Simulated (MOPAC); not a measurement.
MOPAC input (PM6):

```
PM6 FORCE THERMO(298,298) PRECISE LET GEO-OK AUX(PRECISION=9) THREADS=1
FLi

Li    0.00000000 1    0.00000000 1   -1.07118564 1
F    -0.00000000 1    0.00000000 1    0.29041087 1
```

From the last part of the output:

```
     F    2   1.162339   1.162300

          HEAT OF FORMATION =     -85.963100 KCALS/MOLE

          ZERO POINT ENERGY       0.891 KCAL/MOL

           NORMAL COORDINATE ANALYSIS (Total motion = 1 Angstrom)

   Root No.       1

                 1 Sig

                 623.0

           1    0.7324
           2   -0.0000
           3   -0.0000
           4   -0.2676
           5    0.0000
           6    0.0000

           MASS-WEIGHTED COORDINATE ANALYSIS (NORMAL COORDINATES)

   Root No.       1

                 1 Sig

                 623.0

           1    0.8558
           2   -0.0000
           3   -0.0000
           4   -0.5173
           5    0.0000
           6    0.0000

          DESCRIPTION OF VIBRATIONS

 VIBRATION          1    1Sig        ATOM PAIR     ENERGY CONTRIBUTION    RADIAL
 FREQUENCY           622.98         Li1 -- F 2        +100.0% (100.0%)    100.0%
 TRANSITION DIPOLE   4.1325
 TRAVEL (Ang.)       0.1459
 REDUCED MASS        5.0832
 EFFECTIVE MASS      9.5836
 FORCE CONSTANT      1.1623

      SYMMETRY NUMBER FOR POINT-GROUP C*v =  1

          SYSTEM IS A GROUND STATE

 FLi

          MOLECULE IS LINEAR

          THERE ARE  1 GENUINE VIBRATIONS IN THIS SYSTEM
          THIS THERMODYNAMICS CALCULATION IS LIMITED TO
          MOLECULES WHICH HAVE NO INTERNAL ROTATIONS

                    CALCULATED THERMODYNAMIC PROPERTIES
                                          *
   TEMP. (K)   PARTITION FUNCTION   H.O.F.    ENTHALPY  HEAT CAPACITY ENTROPY
                                   KCAL/MOL   CAL/MOLE    CAL/K/MOL  CAL/K/MOL

 298.00  VIB.     0.1052D+01                    92.5620     0.9828     0.4113
         ROT.     0.1158D+03                   592.1869     1.9872    11.4299
         INT.     0.1218D+03                   684.7489     2.9700    11.8412
         TRA.     0.1277D+27                  1480.4672     4.9680    35.6933
         TOT.                      -85.963    2165.2161     7.9380    47.5345

   *: NOTE: HEATS OF FORMATION ARE RELATIVE TO THE
            ELEMENTS IN THEIR STANDARD STATE AT 298K
              (=  Standard Enthalpy of Formation).

            Hvib:  Zero-point energy is not included.
                   frequencies of less than zero cm-1 are not included.
            Hrot = (3/2)RT
            Htra = (3/2)RT + pV = (5/2)RT

            Heat capacity is Cp, not Cv

          For more information, see: HTTP://OpenMOPAC.net/Manual/thermochemistry.html

           FORCE CONSTANT IN CARTESIAN COORDINATES (Millidynes/A)

    ATOM   CHEMICAL       X               Y               Z
   NUMBER   SYMBOL  FORCE CONSTANT  FORCE CONSTANT  FORCE CONSTANT

      1      Li        1.162339       -0.000312       -0.000312
      2       F        1.162339       -0.000312       -0.000312

 **********************
 *                    *
 * JOB ENDED NORMALLY *
 *                    *
 **********************

 == MOPAC DONE ==
```
